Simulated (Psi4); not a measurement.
# C2HF3 (trifluoroethylene): HF/3-21G

What is the vertical singlet–triplet gap of C2HF3 (trifluoroethylene) at HF/3-21G? 

The calculation is run with Psi4 1.11.

1 further run of the same task is left out (set aside as unsound or not needed).

## Step 1: The system as given

C2HF3: 6 atoms, total charge 0, spin state singlet. SMILES: `FC=C(F)F`. The coordinates come from a PBE0-D4/def2-TZVP relaxation.

Bond lengths: F1–C2 1.332 Å, C2–C3 1.320 Å, C3–F4 1.308 Å, C3–F5 1.312 Å, C2–H6 1.080 Å. Angles: F1–C2–C3 120.8°, C2–C3–F4 125.2°, C2–C3–F5 122.9°, F4–C3–F5 111.9°, F1–C2–H6 116.4°, C3–C2–H6 122.8°.

## Step 2: A single-point energy at HF/3-21G

The input, job.py:

```python
import psi4

psi4.set_memory('1600 MB')
psi4.set_num_threads(1)
psi4.core.set_output_file('psi4.out', False)

mol = psi4.geometry("""
0 1
F     -1.67429735    -1.46567158     2.47913170
C     -0.66764024     0.34317426     1.04615238
C      0.64760914    -0.22922378    -0.99512978
F      1.09188375    -2.52108362    -1.80525537
F      1.67335248     1.48721446    -2.46250211
H     -0.99135032     2.26464779     1.65048680
units bohr
symmetry c1
no_reorient
no_com
""")

psi4.set_options(dict(basis='3-21G', puream=True, e_convergence=1e-09, d_convergence=1e-08, scf_type='pk'))

result, w = psi4.energy('scf', molecule=mol, return_wfn=True)
psi4.oeprop(w, 'DIPOLE', 'MULLIKEN_CHARGES', 'QUADRUPOLE', title='SCF')
print(f'total energy {result:.8f} hartree = {result * 27.211386:.5f} eV')
```

The run is started by

```sh
python job.py
```

psi4.out:

```text
[...]
  Running in c1 symmetry.
[...]
  Nuclear repulsion =  173.973934946271527
[...]
  Multiplicity = 1
[...]
  Nalpha       = 20
  Nbeta        = 20
[...]
    Number of basis functions: 47
[...]
   @RHF iter   1:  -372.47658002750347   -5.58721e-01   7.71784e-03 ADIIS/DIIS
[...]
   @RHF iter  12:  -372.54341130367635   -2.27374e-13   4.72709e-09 DIIS
[...]
    Orbital Energies [Eh]
    ---------------------
    Doubly Occupied:
       1A    -26.233849     2A    -26.231658     3A    -26.195207
       4A    -11.391479     5A    -11.295238     6A     -1.717222
       7A     -1.649607     8A     -1.635179     9A     -1.093010
      10A     -0.880121    11A     -0.812816    12A     -0.794627
      13A     -0.775319    14A     -0.714728    15A     -0.693131
      16A     -0.686601    17A     -0.679220    18A     -0.660044
      19A     -0.592453    20A     -0.392537
[...]
  @RHF Final Energy:  -372.54341130367635
   => Energetics <=
    Nuclear Repulsion Energy =            173.9739349462715268
    One-Electron Energy =                -862.7865966943301146
    Two-Electron Energy =                 316.2692504443822941
    Total Energy =                       -372.5434113036763506
[...]
 Multipole Moments:
 ------------------------------------------------------------------------------------
     Multipole            Electronic (a.u.)      Nuclear  (a.u.)        Total (a.u.)
 ------------------------------------------------------------------------------------
 L = 1.  Multiply by 2.5417464519 to convert [e a0] to [Debye]
 Dipole X            :         -8.7765772            8.7069130           -0.0696642
 Dipole Y            :         20.1917090          -19.5475160            0.6441930
 Dipole Z            :         14.2843039          -14.1410096            0.1432943
 Magnitude           :                                                    0.6636046
 L = 2.  Multiply by 1.3450342976 to convert [e a0^2] to [Debye ang]
 Quadrupole XX       :        -87.1619704           67.3339343          -19.8280361
 Quadrupole XY       :        -16.2244899           15.1984188           -1.0260710
[...]
  Mulliken Charges: (a.u.)
   Center  Symbol    Alpha    Beta     Spin     Total
       1     F     4.68739  4.68739  0.00000 -0.37479
       2     C     2.94739  2.94739  0.00000  0.10523
       3     C     2.62928  2.62928  0.00000  0.74144
       4     F     4.68408  4.68408  0.00000 -0.36817
       5     F     4.68745  4.68745  0.00000 -0.37490
       6     H     0.36440  0.36440  0.00000  0.27119
   Total alpha = 20.00000, Total beta = 20.00000, Total charge = -0.00000
```

Standard output:

```text
total energy -372.54341130 hartree = -10137.42257 eV
```

Wall time 2.4 s (1 thread of Intel Xeon Platinum 8259CL at 2.50GHz (Skylake/Cascade Lake), shared host); peak memory 0.19 GiB.

## Step 3: The triplet: energy and forces at UHF/3-21G

The input, calc.py:

```python
import psi4

psi4.set_memory(1600000000)
psi4.set_num_threads(1)
psi4.set_output_file('run.log', False)

m = psi4.geometry("""
0 3
F     -1.67429735    -1.46567158     2.47913170
C     -0.66764024     0.34317426     1.04615238
C      0.64760914    -0.22922378    -0.99512978
F      1.09188375    -2.52108362    -1.80525537
F      1.67335248     1.48721446    -2.46250211
H     -0.99135032     2.26464779     1.65048680
units au
symmetry c1
""")

options = {'basis': '3-21G', 'reference': 'uhf', 'puream': True, 'e_convergence': 1e-09, 'd_convergence': 1e-08, 'scf_type': 'pk', 'maxiter': 200}
psi4.set_options(options)

energy_value, wavefunction = psi4.gradient("hf", molecule=m, return_wfn=True)
print('gradient / Eh bohr^-1')
print(energy_value.np.round(6))
print(f'energy = {wavefunction.energy():.10f} Eh')
```

The run is started by

```sh
python calc.py
```

run.log:

```text
[...]
  Running in c1 symmetry.
[...]
  Nuclear repulsion =  173.973934946271527
[...]
  Multiplicity = 3
[...]
  Nalpha       = 21
  Nbeta        = 19
[...]
    Number of basis functions: 47
[...]
   @UHF iter   1:  -372.33555369362324   -4.17695e-01   6.88804e-03 ADIIS/DIIS
[...]
   @UHF iter  15:  -372.39925210653576   -1.36424e-12   5.99609e-09 DIIS
[...]
   @S^2 Observed:                2.019104519E+00
[...]
    Orbital Energies [Eh]
    ---------------------
    Alpha Occupied:
       1A    -26.218840     2A    -26.215451     3A    -26.211388
       4A    -11.337323     5A    -11.287911     6A     -1.705944
       7A     -1.653118     8A     -1.634418     9A     -1.129702
      10A     -0.887430    11A     -0.813424    12A     -0.812018
      13A     -0.790382    14A     -0.737910    15A     -0.714901
      16A     -0.701290    17A     -0.673974    18A     -0.645116
      19A     -0.599095    20A     -0.519571    21A     -0.255357
    Alpha Virtual:
      22A      0.256029    23A      0.283400    24A      0.370887
      25A      0.583561    26A      0.605759    27A      0.827782
[...]
  @UHF Final Energy:  -372.39925210653576
   => Energetics <=
    Nuclear Repulsion Energy =            173.9739349462715268
    One-Electron Energy =                -862.9778318254575424
    Two-Electron Energy =                 316.6046447726502038
    Total Energy =                       -372.3992521065357550
  UHF NO Occupations:
  HONO-2 :   19  A 1.9954637
  HONO-1 :   20  A 1.0000000
[...]
 Multipole Moments:
 ------------------------------------------------------------------------------------
     Multipole            Electronic (a.u.)      Nuclear  (a.u.)        Total (a.u.)
 ------------------------------------------------------------------------------------
 L = 1.  Multiply by 2.5417464519 to convert [e a0] to [Debye]
 Dipole X            :          0.6251052           -0.7984015           -0.1732963
 Dipole Y            :         -1.1901981            1.8358430            0.6456449
 Dipole Z            :         -1.0227801            1.3244476            0.3016675
 Magnitude           :                                                    0.7334114
[...]
  -Total Gradient:
     Atom            X                  Y                   Z
    ------   -----------------  -----------------  -----------------
       1        0.005498267556     0.021682848498    -0.007144441506
       2        0.109100667711    -0.093227434997    -0.171986439576
       3       -0.100301292497     0.052055526689     0.156189796715
       4       -0.002095723989     0.041165865499     0.005561491260
       5       -0.009689188706    -0.033223840263     0.012870189849
       6       -0.002512730074     0.011547034574     0.004509403255
[...]
```

The script printed:

```text
gradient / Eh bohr^-1
[[ 0.005498  0.021683 -0.007144]
 [ 0.109101 -0.093227 -0.171986]
 [-0.100301  0.052056  0.15619 ]
 [-0.002096  0.041166  0.005561]
 [-0.009689 -0.033224  0.01287 ]
 [-0.002513  0.011547  0.004509]]
energy = -372.3992521065 Eh
```

Run time: 2.8 s. Hardware: 1 thread of Intel Xeon Platinum 8259CL at 2.50GHz (Skylake/Cascade Lake), shared host; peak memory 0.19 GiB.

## Step 4: What came out

Level: HF/3-21G.

```
                                        quantity          value
                           singlet: total energy  -372.54341 Eh
                          singlet: dipole moment         1.69 D
                            singlet: HOMO energy      -10.68 eV
                            singlet: LUMO energy        4.88 eV
                          singlet: HOMO–LUMO gap       15.56 eV
                           triplet: total energy  -372.39925 Eh
                          triplet: dipole moment         1.86 D
     triplet: HOMO energy (highest over α and β)       -6.95 eV
      triplet: LUMO energy (lowest over α and β)        0.90 eV
                                   triplet: ⟨S²⟩          2.019
               triplet: largest force on an atom    11.518 eV/Å
vertical energy of the triplet above the singlet       3.923 eV
```

What this shows: At this shape the triplet lies 3.92 eV (90 kcal/mol) above the singlet. Mulliken charges (singlet) run from -0.37 on F5 to +0.74 on C3; they depend strongly on the basis.
